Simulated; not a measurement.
Stretching the Al1–H2 bond in AlH3 (SMILES [AlH3]) (multiplicity 1 held, fragments rigid). Energies count from the point at 1.580 Å.
Geometry at that point (charge 0, multiplicity 1):
```xyz
4

Al     0.0000     0.0000     0.0000
H      1.5733    -0.1462    -0.0016
H     -0.9132    -1.2895     0.0010
H     -0.6601     1.4356     0.0006
```

Restricted levels (R-, RO-) in cc, def2 and unpolarised 6-31G sets keep to the state of the molecule at rest. U- levels take the lowest unrestricted solution at each point, which mixes spins at long bonds. Curves can end on different states.

Correlated levels freeze the cores.

Run with an electronic-structure code (Gaussian basis) for Hartree–Fock, density functionals and correlated methods. Each number belongs to the level named beside it.

Question: One of these levels gives 109.60 kcal/mol for the energy at R = 5.056 Å. Which?
A) R-HF/cc-pV(D+d)Z
B) R-SCS-MP2/cc-pV(D+d)Z
C) U-SCS-MP2/cc-pV(D+d)Z

Answer: B, R-SCS-MP2/cc-pV(D+d)Z. The others give 157.19 (R-HF/cc-pV(D+d)Z), 83.75 (U-SCS-MP2/cc-pV(D+d)Z)

Doubts at one or more of the structures used: a restricted determinant that unrestricted orbitals would lower (R-HF/cc-pV(D+d)Z, R-SCS-MP2/cc-pV(D+d)Z); a spin-contaminated determinant (U-SCS-MP2/cc-pV(D+d)Z).

The program is a quantum-chemistry and plane-wave code.
